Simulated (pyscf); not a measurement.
Thermochemistry of product channels of trimethylaluminium (H₃C–Al(CH₃)–CH₃) on the singlet surface, in kJ/mol, from ωB97M-D3(BJ)/def2-TZVP energies (ideal gas, 1 atm, RRHO with modes under 100 cm⁻¹ raised to 100, one conformer, R ln 2 for chiral ones without a mode under 150 cm⁻¹). Optimised with ωB97X-D3(BJ)/def2-SVP in PySCF.

```json
[
 {"products": "ethane (H₃C–CH₃) + H₃C–Al [singlet]", "ΔE": "+143.7", "ΔH(298 K)": "+148.1", "ΔG(600 K)": "+86.9", "ΔG(900 K)": "(withheld)"},
 {"products": "cyclic C₃H₇Al (SMILES [CH3][Al]1[CH2][CH2]1) + hydrogen (H₂)", "ΔE": "(withheld)", "ΔH(298 K)": "+262.1", "ΔG(600 K)": "+206.4", "ΔG(900 K)": "+177.8"}
]
```

**Question.** Some entries are withheld; supply them.

**Answer.** 
- ethane (H₃C–CH₃) + H₃C–Al [singlet], ΔG(900 K): +61.4
- cyclic C₃H₇Al (SMILES [CH3][Al]1[CH2][CH2]1) + hydrogen (H₂), ΔE: +282.6

These are energies of the channels, which say nothing of barriers. cyclic C₃H₇Al (SMILES [CH3][Al]1[CH2][CH2]1) lies 75.7 kJ/mol over its isomer H₂C=CH–AlH–CH₃ (electronic energy, ωB97M-D3(BJ)/def2-TZVP).
